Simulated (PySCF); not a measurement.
**One shape, several levels: BH3 (borane)**

Aim: a comparison of 6 runs (B3LYP/6-31G*, PBE0/6-31G*, SVWN5/6-31G*, r2SCAN/6-31G*, wB97X-V/6-31G*, CCSDTQ/6-31G*) of BH3 (borane). The job is set up through a Python script.

The results are computed with PySCF 2.14.0.

**1. The structure to begin with**

BH3 has 4 atoms, charge 0, and is taken as a singlet. As SMILES, `B`. The B1–H3 distance was set to 2.148 Å, away from the relaxed value. At this shape a bond of the SMILES string is far longer than usual.

Bond lengths: B1–H2 1.193 Å, B1–H4 1.193 Å. Angles: H2–B1–H4 120.0°.

**2. The energy at B3LYP/6-31G(d) (spherical functions) (run 1)**

File run.py:

```python
from pyscf import gto, dft

system = gto.M(
    atom='''
B      0.464841     1.720165    -0.082354
H      2.294662     2.470008     1.002160
H     -0.521942    -2.214381     0.081258
H     -0.816961     3.156357    -1.257386
''',
    verbose=4,
    max_memory=1860,
    basis='6-31g*',
    unit='bohr',
)

myscf = dft.RKS(system)
myscf.xc = 'b3lyp'
myscf.conv_tol = 1e-10
myscf.grids.level = 5
myscf.kernel()
if not myscf.converged:
    myscf = myscf.newton().run(myscf.mo_coeff, myscf.mo_occ)

energy = myscf.e_tot
print(f'total energy: {energy:.8f} hartree')
```

Command:

```sh
$ OMP_NUM_THREADS=1 python run.py
```

Log:

```text
PySCF version 2.14.0

[... 68 lines left out ...]
converged SCF energy = -26.4950356400974
total energy: -26.49503564 hartree
```

Run time: 2.7 s. Hardware: 1 thread of Arm Neoverse N1, shared host; peak memory 0.18 GiB.

**3. The energy at PBE0/6-31G(d) (spherical functions) (run 2)**

File geometry.xyz:

```xyz
4
BH3
B      0.245983     0.910272    -0.043580
H      1.214283     1.307072     0.530320
H     -0.276200    -1.171800     0.043000
H     -0.432317     1.670272    -0.665380
```

File calc.py:

```python
from pyscf import gto, dft

mol = gto.Mole()
mol.atom = 'geometry.xyz'
mol.basis = '6-31g*'
mol.max_memory = 1860
mol.spin = 0
mol.verbose = 3
mol.build()

mf = dft.RKS(mol)
mf.xc = 'pbe0'
mf.grids.level = 5
mf.conv_tol = 1e-10
mf.kernel()
if not mf.converged:
    mf = mf.newton().run(mf.mo_coeff, mf.mo_occ)

e_tot = mf.e_tot
print('E(%s) = %.9f' % ('PBE0', e_tot))
```

Command:

```sh
$ OMP_NUM_THREADS=1 python calc.py
```

Log:

```text
converged SCF energy = -26.4369754242842
E(PBE0) = -26.436975424
```

Run time: 2.5 s. Hardware: 1 thread of Arm Neoverse N1, shared host; peak memory 0.18 GiB.

Run 3 isn't shown in full; the table further down has it.

**4. The energy at r2SCAN/6-31G(d) (spherical functions) (run 4)**

File input.py:

```python
from pyscf import gto, dft

molecule = gto.M(
    atom=[
    ('B', (0.245983, 0.910272, -0.043580)),
    ('H', (1.214283, 1.307072, 0.530320)),
    ('H', (-0.276200, -1.171800, 0.043000)),
    ('H', (-0.432317, 1.670272, -0.665380)),
],
    verbose=4,
    basis='6-31g*',
    max_memory=1860,
    spin=0,
)

mf = dft.RKS(molecule)
mf.xc = 'r2scan'
mf.grids.level = 5
mf.conv_tol = 1e-10
mf.kernel()
if not mf.converged:
    mf = mf.newton().run(mf.mo_coeff, mf.mo_occ)

e_tot = mf.e_tot
print('E(%s) = %.9f' % ('R2SCAN', e_tot))
```

Command:

```sh
$ OMP_NUM_THREADS=1 python input.py
```

Log:

```text
PySCF version 2.14.0

[... 71 lines left out ...]
converged SCF energy = -26.458054778731
E(R2SCAN) = -26.458054779
```

Run time: 3.6 s. Hardware: 1 thread of Arm Neoverse N1, shared host; peak memory 0.18 GiB.

Run 5 isn't shown in full; the table further down has it.

**5. The energy at CCSDTQ/6-31G(d) (spherical functions) (run 6)**

File run.py:

```python
from pyscf import gto, scf, cc

system = gto.M(
    atom='''
B    0.245983   0.910272  -0.043580
H    1.214283   1.307072   0.530320
H   -0.276200  -1.171800   0.043000
H   -0.432317   1.670272  -0.665380
''',
    spin=0,
    basis='6-31g*',
    verbose=3,
    max_memory=1860,
    charge=0,
)

mf = scf.RHF(system)
mf.conv_tol = 1e-10
mf.kernel()
if not mf.converged:
    mf = mf.newton().run(mf.mo_coeff, mf.mo_occ)

mycc = cc.CCSDTQ(mf, frozen=1)
mycc.kernel()
energy = mycc.e_tot
print('E = %.10f Eh' % energy)
```

Command:

```sh
$ OMP_NUM_THREADS=1 python run.py
```

Log:

```text
converged SCF energy = -26.257518817233
_make_eris_incore_RCCSDTQ

WARN: A large `blksize` is being used, which may cause large memory consumption
      for storing contraction intermediates. If memory is sufficient, consider using
      `pyscf.cc.rccsdtq_highm.RCCSDTQ` instead.

RCCSDTQ converged
E(RCCSDTQ) = -26.37593046589129   E_corr = -0.1184116486583263
E_corr(same-spin) = -0.00856976449196516
E_corr(oppo-spin) = -0.109841884166361
E = -26.3759304659 Eh
```

Wall time 3.3 min (1 thread of Arm Neoverse N1, shared host); peak memory 0.44 GiB.

**6. Overview of the runs**

| run | level | nlc grid | integration grid | energy (Eh) | dipole moment (D) of the reference | HOMO energy (eV) | LUMO energy (eV) | wall time |
| --- | --- | --- | --- | --- | --- | --- | --- | --- |
| 1 | B3LYP/6-31G* (spherical functions) | – | 5 | -26.495036 | 1.49 | -7.16 | -2.33 | 2.7 s |
| 2 | PBE0/6-31G* (spherical functions) | – | 5 | -26.436975 | 1.46 | -7.37 | -2.12 | 2.5 s |
| 3 | SVWN5/6-31G* (spherical functions) | – | 5 | -26.149840 | 1.27 | -6.27 | -3.44 | 2 s |
| 4 | r2SCAN/6-31G* (spherical functions) | – | 5 | -26.458055 | 1.48 | -6.55 | -2.79 | 3.6 s |
| 5 | wB97X-V/6-31G* (spherical functions) | 1 | 5 | -26.472262 | 1.53 | -9.69 | 0.29 | 12 s |
| 6 | CCSDTQ/6-31G* (spherical functions) | – | – | -26.375930 | 1.84 | -9.74 | 1.76 | 3.3 min |

**7. What came out**

| quantity | value |
| --- | --- |
| run 6: total energy | -26.37593 Eh |
| run 6: dipole moment (Hartree–Fock density) | 1.84 D |
| run 6: HOMO energy (Hartree–Fock orbitals) | -9.74 eV |
| run 6: LUMO energy (Hartree–Fock orbitals) | 1.76 eV |
| run 6: HOMO–LUMO gap (Hartree–Fock orbitals) | 11.50 eV |
| run 6: correlation energy (1 core orbital frozen) | -118.4 mEh |
| run 6: T1 diagnostic | 0.025 |

In words: Over runs 1, 2, 3, 4, 5 the dipole moment (its size) runs from 1.27 D (SVWN5/6-31G*) to 1.53 D (wB97X-V/6-31G*). Over runs 1, 2, 3, 4, 5 the HOMO–LUMO gap runs from 2.82 eV (SVWN5/6-31G*) to 9.98 eV (wB97X-V/6-31G*). Totals of different functionals can't be ranked against each other. All runs together took 3.7 min, the longest 3.3 min.
